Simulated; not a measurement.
Job for the program: R-B3LYP/def2-TZVPPD on C3H4 (SMILES C=C=C) with ghost functions, monomers drawn apart or pushed together. Files ending in .json are basis or fitting sets from the Basis Set Exchange.

Input:
```yaml
crystal:
  periodic: [false, false, false]
  atoms:
    - {symbol: C, position_ang: [-1.33691376, -0.39529316, 5.20606277]}
    - {symbol: C, position_ang: [-0.08006193, -0.13068283, 5.40286521]}
    - {symbol: C, position_ang: [1.18108382, 0.13741900, 5.58161209]}
    - {symbol: H, position_ang: [-1.99315765, -0.65410522, 6.02888791]}
    - {symbol: H, position_ang: [-1.76198248, -0.36018953, 4.20911164]}
    - {symbol: H, position_ang: [1.51909333, 1.14787728, 5.78172938]}
    - {symbol: H, position_ang: [1.93344455, -0.64240080, 5.54765906]}
basis:
  gaussian:
    orbitals: def2-TZVPPD.json
    ghost_atoms:
      - {symbol: S, position_ang: [0.17902421, 0.15321057, -0.49990647]}
      - {symbol: H, position_ang: [0.31789063, -1.17979088, -0.42046149]}
      - {symbol: H, position_ang: [0.66804189, 0.33445388, 0.73996336]}
hamiltonian:
  xc: {name: B3LYP}
scf: {lower_state_search: off}
```

It printed:

```
WARN dft: RAYON_NUM_THREADS=1 ignored (pool sized by the plan → 1); use --threads N
Functional definition: B3LYP
these checks for a lower state are left out or cut short: stability, starts, cluster_reference, orbital_swaps, neighbouring_geometries, increment
integrals: 0.15 GiB planned
1177 factors; their error is unknown
mean field: 1.32 GiB planned
mean field evaluation 1: about -3168.9107 eV, gradient 5.4e1 eV
mean field evaluation 2: about -3167.5603 eV, gradient 5.6e1 eV
mean field evaluation 4: about -3175.7904 eV, gradient 5.2e0 eV
mean field evaluation 8: about -3175.8516 eV, gradient 2.8e-2 eV
mean field evaluation 16: about -3175.8430 eV, gradient 1.9e-5 eV
mean field -3175.84304959 eV, -116.7100794086 hartree, gradient 9.7e-7 eV, S^2 0.000000; 0 other end points of the search recorded, 0 dependent functions left out
reference -3175.84328922 eV, -116.7100882150 hartree; 11, 11 occupied and 253, 253 virtual orbitals, 1177 factors
Total energy: -3175.84328922 eV, -116.7100882150 hartree
Checks for a lower state left out: stability, starts, cluster_reference, orbital_swaps, neighbouring_geometries, increment
```

The calculation finished and met its thresholds.

Cost: around 2.2 core-seconds (rough).
